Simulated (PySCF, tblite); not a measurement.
# C₄H₁₀O: deprotonation, part 2 of 4

tblite 0.8.0 and PySCF 2.14.0. Atoms count from 0. Earlier steps stand in the parts before.

## 11. Deprotonation: PBE0-D3(BJ)/ma-def2-TZVP

This step combines the energies above: geometries from PBE0-D3(BJ)/ma-def2-SVP, zero-point and thermal terms from GFN2-xTB.

Job settings and geometry (Å):

```
{"job": {"kind": "ac", "geom": {"xc": "PBE0", "basis": "ma-def2-SVP", "d3": "d3bj", "grid": 1}, "level": {"xc": "PBE0", "basis": "ma-def2-TZVP", "d3": "d3bj"}}, "charge": 0, "multiplicity": 1}
C     -2.339339    -0.243807    -0.194696
C     -0.917473     0.247330    -0.327118
O     -0.163502    -0.240706     0.750153
C      1.144391     0.259057     0.844002
C      2.093533    -0.271827    -0.216239
H     -2.951506     0.118425    -1.034331
H     -2.789158     0.111569     0.744013
H     -2.369912    -1.343355    -0.193676
H     -0.491847    -0.088215    -1.293455
H     -0.889765     1.357294    -0.333510
H      1.501643    -0.033490     1.843612
H      1.126255     1.368549     0.817564
H      1.823501     0.066099    -1.228006
H      3.116971     0.080302    -0.014646
H      2.103050    -1.372383    -0.211561
```

Output (the driver's rows laid out field by field):

```text
deprotonation site by site, PBE0-D3(BJ)/ma-def2-TZVP // PBE0-D3(BJ)/ma-def2-SVP

row 1
  formula                 C4H9O
  charge                  -1
  multiplicity            1
  smiles                  C[CH-]OCC
  kept                    yes
  pieces                  1
  point_group             C1
  atom                    1
  element                 C
  electronic              1760.16
  enthalpy                1721.13
  free_energy             1688.2
  vertical_detachment_ev  0.44
  share_gas               1.0
```

It took 3.1 min on 1 thread of Arm Neoverse N1, shared host; peak memory 0.72 GiB.

Energy needed to remove a proton (kJ/mol, gas phase, 298 K for the thermal columns):

```tsv
site	product	electronic	enthalpy	free energy
C1	C[CH-]OCC	1760.2	1721.1	1688.2
```

## 12. Single point (C₄H₁₀O): PBE0-D3(BJ)/ma-def2-SVP

Geometry: PBE0-D3(BJ)/ma-def2-SVP.

Settings changed since step 11:

```diff
@@ -1,2 +1,2 @@
-{"job": {"kind": "ac", "geom": {"xc": "PBE0", "basis": "ma-def2-SVP", "d3": "d3bj", "grid": 1}, "level": {"xc": "PBE0", "basis": "ma-def2-TZVP", "d3": "d3bj"}}, "charge": 0, "multiplicity": 1}
+{"job": {"kind": "sp", "xc": "PBE0", "basis": "ma-def2-SVP", "d3": "d3bj", "grid": 2}, "charge": 0, "multiplicity": 1}
 C     -2.339339    -0.243807    -0.194696
```

Output:

```text
coarse grid: 11632 points
cycle   1  E = -233.1230625820  dE =  2.930e-01  |g| = 5.325e-01  |ddm| = 3.676e+00
cycle   2  E = -233.0651863794  dE =  5.788e-02  |g| = 7.705e-01  |ddm| = 1.509e+00
cycle   3  E = -233.1839005996  dE = -1.187e-01  |g| = 8.447e-02  |ddm| = 9.462e-01
cycle   4  E = -233.1851867185  dE = -1.286e-03  |g| = 2.956e-02  |ddm| = 8.863e-02
cycle   5  E = -233.1853956254  dE = -2.089e-04  |g| = 3.473e-03  |ddm| = 3.073e-02
cycle   6  E = -233.1853981167  dE = -2.491e-06  |g| = 5.889e-04  |ddm| = 5.864e-03
final grid: 109760 points
cycle   7  E = -233.2252181284  dE = -2.599e-05  |g| = 1.029e-02  |ddm| = 4.304e-02
cycle   8  E = -233.2252015305  dE =  1.660e-05  |g| = 1.398e-02  |ddm| = 1.931e-02
cycle   9  E = -233.2252412351  dE = -3.970e-05  |g| = 1.397e-03  |ddm| = 1.146e-02
cycle  10  E = -233.2252416794  dE = -4.444e-07  |g| = 1.127e-04  |ddm| = 1.636e-03
cycle  11  E = -233.2252416820  dE = -2.565e-09  |g| = 2.599e-05  |ddm| = 2.065e-04
converged SCF energy = -233.2252416820
```

It took 7.6 s on 1 thread of Arm Neoverse N1, shared host; peak memory 0.56 GiB.

## 13. Single point (C₄H₉O−, C[CH-]OCC, multiplicity 1): PBE0-D3(BJ)/ma-def2-SVP

Geometry: PBE0-D3(BJ)/ma-def2-SVP.

Job settings and geometry (Å):

```
{"job": {"kind": "sp", "xc": "PBE0", "basis": "ma-def2-SVP", "d3": "d3bj", "grid": 2}, "charge": -1, "multiplicity": 1}
C     -1.829713    -0.266603    -0.426508
C     -0.988177     0.903487     0.042257
O     -0.139944     0.438226     1.139282
C      1.213675     0.468526     0.848532
C      1.645133    -0.576645    -0.173477
H     -2.640471     0.108812    -1.080542
H     -2.323656    -0.865194     0.391768
H     -1.264618    -1.006819    -1.028475
H     -1.680063     1.626298     0.529793
H      1.757585     0.299723     1.802966
H      1.500853     1.471226     0.462214
H      1.100875    -0.385741    -1.112048
H      2.731485    -0.520068    -0.370441
H      1.401500    -1.593645     0.178808
```

Output:

```text
coarse grid: 11016 points
cycle   1  E = -232.3716448007  dE =  2.891e-01  |g| = 6.912e-01  |ddm| = 3.662e+00
cycle   2  E = -231.2301988235  dE =  1.141e+00  |g| = 1.753e+00  |ddm| = 1.816e+02
cycle   3  E = -232.4775530895  dE = -1.247e+00  |g| = 3.386e-01  |ddm| = 1.814e+02
cycle   4  E = -232.5105030113  dE = -3.295e-02  |g| = 8.863e-02  |ddm| = 7.843e-01
cycle   5  E = -232.5128753213  dE = -2.372e-03  |g| = 4.376e-02  |ddm| = 4.245e-01
cycle   6  E = -232.5133310721  dE = -4.558e-04  |g| = 1.692e-02  |ddm| = 1.833e-01
cycle   7  E = -232.5133973307  dE = -6.626e-05  |g| = 3.547e-03  |ddm| = 4.123e-02
cycle   8  E = -232.5134004643  dE = -3.134e-06  |g| = 1.076e-03  |ddm| = 1.563e-02
final grid: 104392 points
cycle   9  E = -232.5542464577  dE = -2.500e-05  |g| = 1.005e-02  |ddm| = 1.649e-01
cycle  10  E = -232.5542183943  dE =  2.806e-05  |g| = 1.577e-02  |ddm| = 3.264e-02
cycle  11  E = -232.5542672191  dE = -4.882e-05  |g| = 1.079e-03  |ddm| = 2.085e-02
cycle  12  E = -232.5542675014  dE = -2.823e-07  |g| = 2.214e-04  |ddm| = 3.374e-03
cycle  13  E = -232.5542675140  dE = -1.258e-08  |g| = 9.500e-05  |ddm| = 1.837e-03
cycle  14  E = -232.5542675162  dE = -2.213e-09  |g| = 3.668e-05  |ddm| = 1.504e-03
converged SCF energy = -232.5542675162
```

Wall time 8.7 s (1 thread of Arm Neoverse N1, shared host); peak memory 0.55 GiB.

## 14. Deprotonation: PBE0-D3(BJ)/ma-def2-SVP

This step combines the energies above: geometries from PBE0-D3(BJ)/ma-def2-SVP, zero-point and thermal terms from GFN2-xTB.

Job settings and geometry (Å):

```
{"job": {"kind": "ac", "geom": {"xc": "PBE0", "basis": "ma-def2-SVP", "d3": "d3bj", "grid": 1}, "level": {"xc": "PBE0", "basis": "ma-def2-SVP", "d3": "d3bj"}}, "charge": 0, "multiplicity": 1}
C     -2.339339    -0.243807    -0.194696
C     -0.917473     0.247330    -0.327118
O     -0.163502    -0.240706     0.750153
C      1.144391     0.259057     0.844002
C      2.093533    -0.271827    -0.216239
H     -2.951506     0.118425    -1.034331
H     -2.789158     0.111569     0.744013
H     -2.369912    -1.343355    -0.193676
H     -0.491847    -0.088215    -1.293455
H     -0.889765     1.357294    -0.333510
H      1.501643    -0.033490     1.843612
H      1.126255     1.368549     0.817564
H      1.823501     0.066099    -1.228006
H      3.116971     0.080302    -0.014646
H      2.103050    -1.372383    -0.211561
```

Output (the driver's rows laid out field by field):

```text
deprotonation site by site, PBE0-D3(BJ)/ma-def2-SVP // PBE0-D3(BJ)/ma-def2-SVP

row 1
  formula                 C4H9O
  charge                  -1
  multiplicity            1
  smiles                  C[CH-]OCC
  kept                    yes
  pieces                  1
  point_group             C1
  atom                    1
  element                 C
  electronic              1761.64
  enthalpy                1722.62
  free_energy             1689.68
  share_gas               1.0
```

Wall time 16 s (1 thread of Arm Neoverse N1, shared host); peak memory 0.55 GiB.

Energy needed to remove a proton (kJ/mol, gas phase, 298 K for the thermal columns):

```tsv
site	product	electronic	enthalpy	free energy
C1	C[CH-]OCC	1761.6	1722.6	1689.7
```

## 15. Single point (C₄H₁₀O): PBE0-D3(BJ)/cc-pVDZ

Geometry: PBE0-D3(BJ)/ma-def2-SVP.

Settings changed since step 14:

```diff
@@ -1,2 +1,2 @@
-{"job": {"kind": "ac", "geom": {"xc": "PBE0", "basis": "ma-def2-SVP", "d3": "d3bj", "grid": 1}, "level": {"xc": "PBE0", "basis": "ma-def2-SVP", "d3": "d3bj"}}, "charge": 0, "multiplicity": 1}
+{"job": {"kind": "sp", "xc": "PBE0", "basis": "cc-pVDZ", "d3": "d3bj", "grid": 2}, "charge": 0, "multiplicity": 1}
 C     -2.339339    -0.243807    -0.194696
```

Output:

```text
coarse grid: 11632 points
cycle   1  E = -233.3221779707  dE =  3.644e-01  |g| = 5.640e-01  |ddm| = 6.521e+00
cycle   2  E = -233.2663663943  dE =  5.581e-02  |g| = 7.862e-01  |ddm| = 1.957e+00
cycle   3  E = -233.3893169534  dE = -1.230e-01  |g| = 8.060e-02  |ddm| = 1.107e+00
cycle   4  E = -233.3904991705  dE = -1.182e-03  |g| = 2.896e-02  |ddm| = 1.503e-01
cycle   5  E = -233.3907004733  dE = -2.013e-04  |g| = 3.238e-03  |ddm| = 4.983e-02
cycle   6  E = -233.3907026763  dE = -2.203e-06  |g| = 5.489e-04  |ddm| = 4.902e-03
final grid: 109760 points
cycle   7  E = -233.3968368068  dE = -2.122e-05  |g| = 1.020e-02  |ddm| = 5.521e-02
cycle   8  E = -233.3968230939  dE =  1.371e-05  |g| = 1.329e-02  |ddm| = 3.418e-02
cycle   9  E = -233.3968605923  dE = -3.750e-05  |g| = 1.315e-03  |ddm| = 1.843e-02
cycle  10  E = -233.3968609682  dE = -3.759e-07  |g| = 1.112e-04  |ddm| = 2.093e-03
cycle  11  E = -233.3968609707  dE = -2.477e-09  |g| = 2.432e-05  |ddm| = 1.729e-04
converged SCF energy = -233.3968609707
```

It took 7.2 s on 1 thread of Arm Neoverse N1, shared host; peak memory 0.54 GiB.

## 16. Single point (C₄H₉O−, C[CH-]OCC, multiplicity 1): PBE0-D3(BJ)/cc-pVDZ

Geometry: PBE0-D3(BJ)/ma-def2-SVP.

Job settings and geometry (Å):

```
{"job": {"kind": "sp", "xc": "PBE0", "basis": "cc-pVDZ", "d3": "d3bj", "grid": 2}, "charge": -1, "multiplicity": 1}
C     -1.829713    -0.266603    -0.426508
C     -0.988177     0.903487     0.042257
O     -0.139944     0.438226     1.139282
C      1.213675     0.468526     0.848532
C      1.645133    -0.576645    -0.173477
H     -2.640471     0.108812    -1.080542
H     -2.323656    -0.865194     0.391768
H     -1.264618    -1.006819    -1.028475
H     -1.680063     1.626298     0.529793
H      1.757585     0.299723     1.802966
H      1.500853     1.471226     0.462214
H      1.100875    -0.385741    -1.112048
H      2.731485    -0.520068    -0.370441
H      1.401500    -1.593645     0.178808
```

Output:

```text
coarse grid: 11016 points
cycle   1  E = -232.5580696133  dE =  3.728e-01  |g| = 7.295e-01  |ddm| = 6.318e+00
cycle   2  E = -232.3138959857  dE =  2.442e-01  |g| = 1.250e+00  |ddm| = 5.037e+00
cycle   3  E = -232.6988069060  dE = -3.849e-01  |g| = 1.311e-01  |ddm| = 3.721e+00
cycle   4  E = -232.7020916378  dE = -3.285e-03  |g| = 6.006e-02  |ddm| = 2.920e-01
cycle   5  E = -232.7029580147  dE = -8.664e-04  |g| = 1.097e-02  |ddm| = 1.062e-01
cycle   6  E = -232.7029815823  dE = -2.357e-05  |g| = 4.380e-03  |ddm| = 2.687e-02
cycle   7  E = -232.7029861104  dE = -4.528e-06  |g| = 6.583e-04  |ddm| = 7.995e-03
final grid: 104392 points
cycle   8  E = -232.7104237985  dE = -1.776e-05  |g| = 1.009e-02  |ddm| = 5.459e-02
cycle   9  E = -232.7104025921  dE =  2.121e-05  |g| = 1.440e-02  |ddm| = 3.686e-02
cycle  10  E = -232.7104468628  dE = -4.427e-05  |g| = 1.235e-03  |ddm| = 2.033e-02
cycle  11  E = -232.7104472048  dE = -3.420e-07  |g| = 1.781e-04  |ddm| = 2.311e-03
cycle  12  E = -232.7104472121  dE = -7.273e-09  |g| = 5.287e-05  |ddm| = 4.563e-04
converged SCF energy = -232.7104472121
```

Wall time 6.6 s (1 thread of Arm Neoverse N1, shared host); peak memory 0.55 GiB.

## 17. Deprotonation: PBE0-D3(BJ)/cc-pVDZ

This step combines the energies above: geometries from PBE0-D3(BJ)/ma-def2-SVP, zero-point and thermal terms from GFN2-xTB.

Job settings and geometry (Å):

```
{"job": {"kind": "ac", "geom": {"xc": "PBE0", "basis": "ma-def2-SVP", "d3": "d3bj", "grid": 1}, "level": {"xc": "PBE0", "basis": "cc-pVDZ", "d3": "d3bj"}}, "charge": 0, "multiplicity": 1}
C     -2.339339    -0.243807    -0.194696
C     -0.917473     0.247330    -0.327118
O     -0.163502    -0.240706     0.750153
C      1.144391     0.259057     0.844002
C      2.093533    -0.271827    -0.216239
H     -2.951506     0.118425    -1.034331
H     -2.789158     0.111569     0.744013
H     -2.369912    -1.343355    -0.193676
H     -0.491847    -0.088215    -1.293455
H     -0.889765     1.357294    -0.333510
H      1.501643    -0.033490     1.843612
H      1.126255     1.368549     0.817564
H      1.823501     0.066099    -1.228006
H      3.116971     0.080302    -0.014646
H      2.103050    -1.372383    -0.211561
```

Output (the driver's rows laid out field by field):

```text
deprotonation site by site, PBE0-D3(BJ)/cc-pVDZ // PBE0-D3(BJ)/ma-def2-SVP

row 1
  formula                 C4H9O
  charge                  -1
  multiplicity            1
  smiles                  C[CH-]OCC
  kept                    yes
  pieces                  1
  point_group             C1
  atom                    1
  element                 C
  electronic              1802.18
  enthalpy                1763.15
  free_energy             1730.22
  share_gas               1.0
```

It took 14 s on 1 thread of Arm Neoverse N1, shared host; peak memory 0.55 GiB.

Energy needed to remove a proton (kJ/mol, gas phase, 298 K for the thermal columns):

```tsv
site	product	electronic	enthalpy	free energy
C1	C[CH-]OCC	1802.2	1763.2	1730.2
```

## 18. Single point (C₄H₁₀O): CAM-B3LYP-D3(BJ)/ma-def2-TZVP

Geometry: PBE0-D3(BJ)/ma-def2-SVP.

Settings changed since step 17:

```diff
@@ -1,2 +1,2 @@
-{"job": {"kind": "ac", "geom": {"xc": "PBE0", "basis": "ma-def2-SVP", "d3": "d3bj", "grid": 1}, "level": {"xc": "PBE0", "basis": "cc-pVDZ", "d3": "d3bj"}}, "charge": 0, "multiplicity": 1}
+{"job": {"kind": "sp", "xc": "CAM-B3LYP", "basis": "ma-def2-TZVP", "d3": "d3bj", "grid": 2}, "charge": 0, "multiplicity": 1}
 C     -2.339339    -0.243807    -0.194696
```

Output:

```text
coarse grid: 11632 points
cycle   1  E = -233.5700614564  dE =  4.363e-01  |g| = 6.120e-01  |ddm| = 2.473e+00
cycle   2  E = -233.5344803046  dE =  3.558e-02  |g| = 7.879e-01  |ddm| = 1.016e+00
cycle   3  E = -233.6398619215  dE = -1.054e-01  |g| = 6.725e-02  |ddm| = 5.788e-01
cycle   4  E = -233.6405639936  dE = -7.021e-04  |g| = 2.900e-02  |ddm| = 5.550e-02
cycle   5  E = -233.6407520018  dE = -1.880e-04  |g| = 3.772e-03  |ddm| = 2.255e-02
cycle   6  E = -233.6407551636  dE = -3.162e-06  |g| = 5.073e-04  |ddm| = 4.440e-03
final grid: 109760 points
cycle   7  E = -233.6364114350  dE = -4.767e-05  |g| = 4.403e-03  |ddm| = 5.321e-02
cycle   8  E = -233.6364121491  dE = -7.141e-07  |g| = 4.147e-03  |ddm| = 6.769e-03
cycle   9  E = -233.6364157443  dE = -3.595e-06  |g| = 5.494e-04  |ddm| = 2.437e-03
cycle  10  E = -233.6364157799  dE = -3.566e-08  |g| = 2.887e-04  |ddm| = 6.063e-04
cycle  11  E = -233.6364157951  dE = -1.514e-08  |g| = 2.030e-05  |ddm| = 2.449e-04
cycle  12  E = -233.6364157952  dE = -1.113e-10  |g| = 6.044e-06  |ddm| = 3.676e-05
converged SCF energy = -233.6364157952
```

Wall time 24 s (1 thread of Arm Neoverse N1, shared host); peak memory 0.77 GiB.

## 19. Single point (C4H9O−, C[CH-]OCC, multiplicity 1): CAM-B3LYP-D3(BJ)/ma-def2-TZVP

Geometry: PBE0-D3(BJ)/ma-def2-SVP.

Job settings and geometry (Å):

```
{"job": {"kind": "sp", "xc": "CAM-B3LYP", "basis": "ma-def2-TZVP", "d3": "d3bj", "grid": 2}, "charge": -1, "multiplicity": 1}
C     -1.829713    -0.266603    -0.426508
C     -0.988177     0.903487     0.042257
O     -0.139944     0.438226     1.139282
C      1.213675     0.468526     0.848532
C      1.645133    -0.576645    -0.173477
H     -2.640471     0.108812    -1.080542
H     -2.323656    -0.865194     0.391768
H     -1.264618    -1.006819    -1.028475
H     -1.680063     1.626298     0.529793
H      1.757585     0.299723     1.802966
H      1.500853     1.471226     0.462214
H      1.100875    -0.385741    -1.112048
H      2.731485    -0.520068    -0.370441
H      1.401500    -1.593645     0.178808
```

Output:

```text
coarse grid: 11016 points
cycle   1  E = -232.8267982021  dE =  3.883e-01  |g| = 7.510e-01  |ddm| = 2.591e+00
cycle   2  E = -232.4494515740  dE =  3.773e-01  |g| = 1.420e+00  |ddm| = 6.002e+01
cycle   3  E = -232.9637775981  dE = -5.143e-01  |g| = 1.565e-01  |ddm| = 5.783e+01
cycle   4  E = -232.9698471307  dE = -6.070e-03  |g| = 7.473e-02  |ddm| = 1.376e+00
cycle   5  E = -232.9711984498  dE = -1.351e-03  |g| = 1.680e-02  |ddm| = 9.080e-01
cycle   6  E = -232.9712947856  dE = -9.634e-05  |g| = 7.619e-03  |ddm| = 2.386e-01
cycle   7  E = -232.9713268278  dE = -3.204e-05  |g| = 1.790e-03  |ddm| = 1.617e-01
cycle   8  E = -232.9713334820  dE = -6.654e-06  |g| = 5.948e-04  |ddm| = 7.571e-02
final grid: 104392 points
cycle   9  E = -232.9675604373  dE = -4.213e-05  |g| = 4.052e-03  |ddm| = 1.200e-01
cycle  10  E = -232.9675602453  dE =  1.920e-07  |g| = 4.631e-03  |ddm| = 3.077e-02
cycle  11  E = -232.9675644509  dE = -4.206e-06  |g| = 5.745e-04  |ddm| = 2.233e-02
cycle  12  E = -232.9675645480  dE = -9.709e-08  |g| = 3.064e-04  |ddm| = 7.543e-03
cycle  13  E = -232.9675645883  dE = -4.029e-08  |g| = 8.754e-05  |ddm| = 4.870e-03
cycle  14  E = -232.9675645964  dE = -8.083e-09  |g| = 3.588e-05  |ddm| = 2.546e-03
converged SCF energy = -232.9675645964
```

Wall time 24 s (1 thread of Arm Neoverse N1, shared host); peak memory 0.77 GiB.

## 20. Deprotonation: CAM-B3LYP-D3(BJ)/ma-def2-TZVP

This step combines the energies above: geometries from PBE0-D3(BJ)/ma-def2-SVP, zero-point and thermal terms from GFN2-xTB.

Job settings and geometry (Å):

```
{"job": {"kind": "ac", "geom": {"xc": "PBE0", "basis": "ma-def2-SVP", "d3": "d3bj", "grid": 1}, "level": {"xc": "CAM-B3LYP", "basis": "ma-def2-TZVP", "d3": "d3bj"}}, "charge": 0, "multiplicity": 1}
C     -2.339339    -0.243807    -0.194696
C     -0.917473     0.247330    -0.327118
O     -0.163502    -0.240706     0.750153
C      1.144391     0.259057     0.844002
C      2.093533    -0.271827    -0.216239
H     -2.951506     0.118425    -1.034331
H     -2.789158     0.111569     0.744013
H     -2.369912    -1.343355    -0.193676
H     -0.491847    -0.088215    -1.293455
H     -0.889765     1.357294    -0.333510
H      1.501643    -0.033490     1.843612
H      1.126255     1.368549     0.817564
H      1.823501     0.066099    -1.228006
H      3.116971     0.080302    -0.014646
H      2.103050    -1.372383    -0.211561
```

Output (the driver's rows laid out field by field):

```text
deprotonation site by site, CAM-B3LYP-D3(BJ)/ma-def2-TZVP // PBE0-D3(BJ)/ma-def2-SVP

row 1
  formula                 C4H9O
  charge                  -1
  multiplicity            1
  smiles                  C[CH-]OCC
  kept                    yes
  pieces                  1
  point_group             C1
  atom                    1
  element                 C
  electronic              1756.07
  enthalpy                1717.04
  free_energy             1684.11
  share_gas               1.0
```

It took 48 s on 1 thread of Arm Neoverse N1, shared host; peak memory 0.77 GiB.

Energy needed to remove a proton (kJ/mol, gas phase, 298 K for the thermal columns):

```tsv
site	product	electronic	enthalpy	free energy
C1	C[CH-]OCC	1756.1	1717.0	1684.1
```

## 21. Single point (C₄H₁₀O): wB97X-D3(BJ)/ma-def2-TZVP

Geometry: PBE0-D3(BJ)/ma-def2-SVP.

Settings changed since step 20:

```diff
@@ -1,2 +1,2 @@
-{"job": {"kind": "ac", "geom": {"xc": "PBE0", "basis": "ma-def2-SVP", "d3": "d3bj", "grid": 1}, "level": {"xc": "CAM-B3LYP", "basis": "ma-def2-TZVP", "d3": "d3bj"}}, "charge": 0, "multiplicity": 1}
+{"job": {"kind": "sp", "xc": "wB97X", "basis": "ma-def2-TZVP", "d3": "d3bj", "grid": 2}, "charge": 0, "multiplicity": 1}
 C     -2.339339    -0.243807    -0.194696
```

Output:

```text
coarse grid: 11632 points
cycle   1  E = -233.8043130493  dE =  5.293e-01  |g| = 5.700e-01  |ddm| = 2.449e+00
cycle   2  E = -233.8050184829  dE = -7.054e-04  |g| = 6.160e-01  |ddm| = 7.596e-01
cycle   3  E = -233.8666719886  dE = -6.165e-02  |g| = 4.550e-02  |ddm| = 3.540e-01
cycle   4  E = -233.8670795452  dE = -4.076e-04  |g| = 1.853e-02  |ddm| = 5.346e-02
cycle   5  E = -233.8671590519  dE = -7.951e-05  |g| = 3.825e-03  |ddm| = 1.904e-02
cycle   6  E = -233.8671629079  dE = -3.856e-06  |g| = 4.742e-04  |ddm| = 5.227e-03
final grid: 109760 points
cycle   7  E = -233.8568865686  dE = -5.398e-05  |g| = 5.588e-03  |ddm| = 4.542e-02
cycle   8  E = -233.8568866811  dE = -1.125e-07  |g| = 5.756e-03  |ddm| = 7.727e-03
cycle   9  E = -233.8568919323  dE = -5.251e-06  |g| = 4.597e-04  |ddm| = 2.840e-03
cycle  10  E = -233.8568919711  dE = -3.879e-08  |g| = 2.057e-04  |ddm| = 7.186e-04
cycle  11  E = -233.8568919815  dE = -1.044e-08  |g| = 2.205e-05  |ddm| = 2.316e-04
cycle  12  E = -233.8568919818  dE = -2.431e-10  |g| = 5.712e-06  |ddm| = 6.162e-05
converged SCF energy = -233.8568919818
```

Wall time 23 s (1 thread of Arm Neoverse N1, shared host); peak memory 0.76 GiB.

## 22. Single point (C₄H₉O−, C[CH-]OCC, multiplicity 1): wB97X-D3(BJ)/ma-def2-TZVP

Geometry: PBE0-D3(BJ)/ma-def2-SVP.

Job settings and geometry (Å):

```
{"job": {"kind": "sp", "xc": "wB97X", "basis": "ma-def2-TZVP", "d3": "d3bj", "grid": 2}, "charge": -1, "multiplicity": 1}
C     -1.829713    -0.266603    -0.426508
C     -0.988177     0.903487     0.042257
O     -0.139944     0.438226     1.139282
C      1.213675     0.468526     0.848532
C      1.645133    -0.576645    -0.173477
H     -2.640471     0.108812    -1.080542
H     -2.323656    -0.865194     0.391768
H     -1.264618    -1.006819    -1.028475
H     -1.680063     1.626298     0.529793
H      1.757585     0.299723     1.802966
H      1.500853     1.471226     0.462214
H      1.100875    -0.385741    -1.112048
H      2.731485    -0.520068    -0.370441
H      1.401500    -1.593645     0.178808
```

Output:

```text
coarse grid: 11016 points
cycle   1  E = -233.0709028580  dE =  4.364e-01  |g| = 6.836e-01  |ddm| = 2.548e+00
cycle   2  E = -233.0529145006  dE =  1.799e-02  |g| = 8.461e-01  |ddm| = 5.435e+00
cycle   3  E = -233.1899729130  dE = -1.371e-01  |g| = 6.020e-02  |ddm| = 3.602e+00
cycle   4  E = -233.1909076046  dE = -9.347e-04  |g| = 3.397e-02  |ddm| = 4.718e-01
cycle   5  E = -233.1912580195  dE = -3.504e-04  |g| = 1.098e-02  |ddm| = 1.077e-01
cycle   6  E = -233.1913333078  dE = -7.529e-05  |g| = 3.366e-03  |ddm| = 9.261e-02
cycle   7  E = -233.1913530196  dE = -1.971e-05  |g| = 2.018e-03  |ddm| = 5.410e-02
cycle   8  E = -233.1913591328  dE = -6.113e-06  |g| = 6.244e-04  |ddm| = 4.891e-02
final grid: 104392 points
cycle   9  E = -233.1818843455  dE = -4.801e-05  |g| = 6.020e-03  |ddm| = 1.833e-01
cycle  10  E = -233.1818835800  dE =  7.656e-07  |g| = 6.747e-03  |ddm| = 5.349e-02
cycle  11  E = -233.1818908950  dE = -7.315e-06  |g| = 4.496e-04  |ddm| = 1.668e-02
cycle  12  E = -233.1818910113  dE = -1.163e-07  |g| = 2.474e-04  |ddm| = 1.822e-02
cycle  13  E = -233.1818910499  dE = -3.870e-08  |g| = 8.662e-05  |ddm| = 6.118e-03
cycle  14  E = -233.1818910665  dE = -1.654e-08  |g| = 4.049e-05  |ddm| = 5.839e-03
cycle  15  E = -233.1818910703  dE = -3.776e-09  |g| = 1.772e-05  |ddm| = 1.925e-03
converged SCF energy = -233.1818910703
```

Wall time 25 s (1 thread of Arm Neoverse N1, shared host); peak memory 0.75 GiB.

[end of part 2 of 4]
